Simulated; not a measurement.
**quartet NH2 at 6 levels**

Wanted: a comparison of 6 runs (U-wB97M-V/3-21G, UB2PLYP/3-21G, UB3LYP/3-21G, UBLYP/3-21G, UPBE/3-21G, UPBE/6-31G*) of quartet NH2. 

The results are computed with an electronic-structure code.

48 further runs of the same task are left out: 48 set aside as unsound or not needed.

## (1) The structure to begin with

The species is NH2 (3 atoms), meant as a quartet with charge 0. As SMILES of the parent species, `[NH2]`. The coordinates come from a GFN2-xTB relaxation. That shape belongs to the parent species and isn't relaxed for this state.

Bond lengths: N1–H2 1.014 Å, N1–H3 1.014 Å. Angles: H2–N1–H3 110.0°.

## (2) A single-point energy at U-wB97M-V/3-21G (run 1)

File in.yaml:

```yaml
crystal:
  periodic: [false, false, false]
  atoms:
    - {symbol: "N", position_ang: [0.307180, -0.182210, 0.151440]}
    - {symbol: H, position_ang: [0.155580, 0.820260, 0.174790]}
    - {symbol: H, position_ang: [-0.462760, -0.638040, -0.326220]}
basis:
  gaussian:
    orbitals: 3-21G.json
accuracy: high
magnetization:
  spin_polarized: true
  initial_magnetization: 3
hamiltonian:
  xc: {name: wB97M-V}
```

The basis set 3-21G is read from a file made from the Basis Set Exchange's data (not shown).

On the command line:

```bash
$ dft run in.yaml --threads 1 --pin off --max-ram 2610MiB --events-out events.jsonl --progress --plain --runs-dir runs
```

Log:

```text
Warning: RAYON_NUM_THREADS=1 ignored (pool sized by the plan → 1); use --threads N
Functional definition: wB97M-V
  name "wB97M-V"
  parameter omega = 0.3/bohr
  parameter cx = 0.15
  parameter cx01 = 1.007
  parameter cx10 = 0.259
  parameter css00 = 0.443
  parameter css04 = -1.437
  parameter css10 = -4.535
  parameter css20 = -3.390
  parameter css43 = 4.278
  parameter cos00 = 1.000
  parameter cos10 = 1.358
  parameter cos20 = 2.924
  parameter cos21 = -8.812
  parameter cos60 = -1.390
  parameter cos61 = 9.142
  parameter b = 6.0
  parameter c = 0.01
  gx(w, u) = 1 - cx + cx01*u + cx10*w
  gss(w, u) = css00 + css04*u^4 + css10*w + css20*w^2 + css43*w^4*u^3
  gos(w, u) = cos00 + cos10*w + (cos20 + cos21*u)*w^2 + (cos60 + cos61*u)*w^6
  exchange = spin_sum(e_x_unif_sr(omega)*gx(b97_w, b97_u_x)) + cx*exact_x_sr(omega) + exact_x_lr(omega)
  correlation = spin_sum(e_c_pw_mod_same_spin*gss(b97_w, b97_u_same))
      + integral(e_c_pw_mod_opposite_spin*gos(b97_w_opposite, b97_u_opposite)) + vv10(b, c)
248 factors; integrals over basis functions are off by at most 4.8e-9 eV
98 factors; integrals over basis functions are off by at most 7.5e-10 eV
mean field evaluation 1: about -1502.4151 eV, gradient 3.9e0 eV
mean field evaluation 2: about -1502.4965 eV, gradient 7.3e-1 eV
mean field evaluation 4: about -1502.4981 eV, gradient 2.9e-1 eV
mean field evaluation 8: about -1502.4985 eV, gradient 2.7e-3 eV
mean field evaluation 16: about -1502.4985 eV, gradient 2.2e-6 eV
mean field -1502.49853753 eV, -55.2158028241 hartree, gradient 6.3e-8 eV, S^2 3.750895; 0 other end points of the search recorded, 0 dependent functions left out
reference -1502.49853906 eV, -55.2158028805 hartree; 6, 3 occupied and 7, 10 virtual orbitals, 248 factors
Total energy: -1502.49853906 eV, -55.2158028805 hartree
```

It took 6.6 s on 1 thread of Arm Neoverse V1, shared host; peak memory 0.24 GiB.

## (3) The energy at UB2PLYP/3-21G (run 2)

File job.yaml:

```yaml
crystal:
  periodic: [false, false, false]
  atoms:
    - symbol: N
      position_ang: [0.307180, -0.182210, 0.151440]
    - symbol: H
      position_ang: [0.155580, 0.820260, 0.174790]
    - symbol: H
      position_ang: [-0.462760, -0.638040, -0.326220]
basis:
  gaussian: {orbitals: 3-21G.json}
magnetization: {spin_polarized: true, initial_magnetization: 3}
hamiltonian: {xc: {name: B2PLYP}}
correlation: {frozen_orbitals: {H: 0, "N": 1}}
accuracy: high
```

The basis set 3-21G is read from a file made from the Basis Set Exchange's data (not shown).

On the command line:

```bash
$ dft run job.yaml --threads 1 --pin off --max-ram 2610MiB --events-out events.jsonl --progress --plain --runs-dir runs
```

Log, shortened:

```text
Warning: RAYON_NUM_THREADS=1 ignored (pool sized by the plan → 1); use --threads N
Functional definition: B2PLYP
  name "B2PLYP"
[...]
248 factors; integrals over basis functions are off by at most 4.8e-9 eV
[...]
mean field -1500.74762421 eV, -55.1514579464 hartree, gradient 7.7e-8 eV, S^2 3.751152; 0 other end points of the search recorded, 0 dependent functions left out
1 core orbitals not correlated: weight in the atoms' cores, before any rotation towards them, 1.000 or more for the frozen orbitals, at most 0.000 for the correlated occupied ones
reference -1500.74763878 eV, -55.1514584819 hartree; 5, 2 occupied and 7, 10 virtual orbitals, 248 factors
second order -2.13585376 eV of doubles, -0.00000000 eV of singles
Total energy: -1501.32431929 eV, -55.1726510999 hartree
```

Run time: 0.66 s. Hardware: 1 thread of Arm Neoverse V1, shared host; peak memory 0.091 GiB.

Runs 3 to 5 aren't shown in full; the table further down has their settings and results.

## (4) The energy at UPBE/6-31G(d) (spherical functions) (run 6)

File job.yaml:

```yaml
crystal:
  periodic: [false, false, false]
  atoms:
    - symbol: "N"
      position_ang: [0.307180, -0.182210, 0.151440]
    - symbol: H
      position_ang: [0.155580, 0.820260, 0.174790]
    - symbol: H
      position_ang: [-0.462760, -0.638040, -0.326220]
basis:
  gaussian:
    orbitals: 6-31G_st_-spherical.json
magnetization:
  spin_polarized: true
  initial_magnetization: 3
hamiltonian:
  xc: {name: PBE}
accuracy: high
```

The basis set 6-31G* is read from a file made from the Basis Set Exchange's data (not shown).

On the command line:

```bash
$ dft run job.yaml --threads 1 --pin off --max-ram 2610MiB --events-out events.jsonl --progress --plain --runs-dir runs
```

Log:

```text
Warning: RAYON_NUM_THREADS=1 ignored (pool sized by the plan → 1); use --threads N
Functional definition: PBE
  name "PBE"
  parameter kappa = 0.804
  parameter beta = 0.06672455060314922
  exchange = pbe_x(kappa = kappa, mu = beta*pi^2/3)
  correlation = pbe_c(beta = beta)
330 factors; integrals over basis functions are off by at most 4.2e-9 eV
mean field evaluation 1: about -1509.4282 eV, gradient 1.2e1 eV
mean field evaluation 2: about -1509.6338 eV, gradient 1.0e1 eV
mean field evaluation 4: about -1510.0907 eV, gradient 3.6e-1 eV
mean field evaluation 8: about -1510.0892 eV, gradient 1.6e-2 eV
mean field evaluation 16: about -1510.0893 eV, gradient 4.0e-8 eV
mean field -1510.08925112 eV, -55.4947564034 hartree, gradient 4.0e-8 eV, S^2 3.751658; 0 other end points of the search recorded, 0 dependent functions left out
reference -1510.08925299 eV, -55.4947564720 hartree; 6, 3 occupied and 12, 15 virtual orbitals, 330 factors
Total energy: -1510.08925299 eV, -55.4947564720 hartree
```

It took 0.66 s on 1 thread of Arm Neoverse V1, shared host.

## (5) The series

| run | level | frozen core orbitals | energy (Eh) | ⟨S²⟩ | wall time |
| --- | --- | --- | --- | --- | --- |
| 1 | U-wB97M-V/3-21G | – | -55.215803 | 3.751 | 6.6 s |
| 2 | UB2PLYP/3-21G | 1 | -55.172651 | 3.751 | 0.66 s |
| 3 | UB3LYP/3-21G | – | -55.250936 | 3.751 | 0.62 s |
| 4 | UBLYP/3-21G | – | -55.228404 | 3.750 | 0.52 s |
| 5 | UPBE/3-21G | – | -55.177956 | 3.751 | 0.58 s |
| 6 | UPBE/6-31G* (spherical functions) | – | -55.494756 | 3.752 | 0.66 s |

## (6) Outcome

| quantity | value |
| --- | --- |
| run 6: total energy | -55.49476 Eh |
| run 6: ⟨S²⟩ | 3.752 |

**Reading.** Totals of different functionals can't be ranked against each other. All runs together took 9.7 s, the longest 6.6 s.
